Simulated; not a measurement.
A run for the program: R-CCSD(T)/aug-cc-pVDZ on H2O (SMILES O) with ghost functions, monomers drawn apart or pushed together.

Input:
```yaml
crystal:
  periodic: [false, false, false]
  atoms:
    - {symbol: O, position_ang: [-0.14302315, 0.06523241, -0.65726024]}
    - {symbol: H, position_ang: [0.79134065, -0.06066031, -0.84779530]}
    - {symbol: H, position_ang: [-0.20066002, 0.07223200, 0.30790929]}
basis:
  gaussian:
    orbitals: aug-cc-pVDZ
    ghost_atoms:
      - {symbol: C, position_ang: [-0.28977330, 0.08025944, 3.87140812]}
      - {symbol: N, position_ang: [-0.14962205, 0.06264003, 2.73579806]}
      - {symbol: H, position_ang: [-0.42149820, 0.09679229, 4.93027144]}
magnetization: {spin_polarized: false}
correlation: {method: ccsd_t, electrons: outside_noble_gas}
scf: {lower_state_search: off}
```

The head of its log:

```
WARN dft: RAYON_NUM_THREADS=1 ignored (pool sized by the plan → 1); use --threads N
Functional definition: HF
these checks for a lower state are left out or cut short: stability, starts, cluster_reference, orbital_swaps, neighbouring_geometries, increment
integrals: 0.09 GiB planned
722 factors; integrals over basis functions are off by at most 1.1e-3 eV
mean field: 0.12 GiB planned
mean field evaluation 1: about -2067.3103 eV, gradient 3.3e1 eV
mean field evaluation 2: about -2067.3097 eV, gradient 3.3e1 eV
mean field evaluation 4: about -2069.1732 eV, gradient 1.5e0 eV
mean field evaluation 8: about -2069.1810 eV, gradient 6.0e-4 eV
mean field -2069.18099075 eV, -76.0409988688 hartree, gradient 2.1e-6 eV, S^2 0.000000; 0 other end points of the search recorded, 0 dependent functions left out
1 core orbitals not correlated
reference -2069.18099075 eV, -76.0409988688 hartree; 4, 4 occupied and 91, 91 virtual orbitals, 722 factors
```

Problem. Give the final energy of this run.

Solution. -76.2742 hartree (reference determinant -76.0410, T1 diagnostic 0.012).
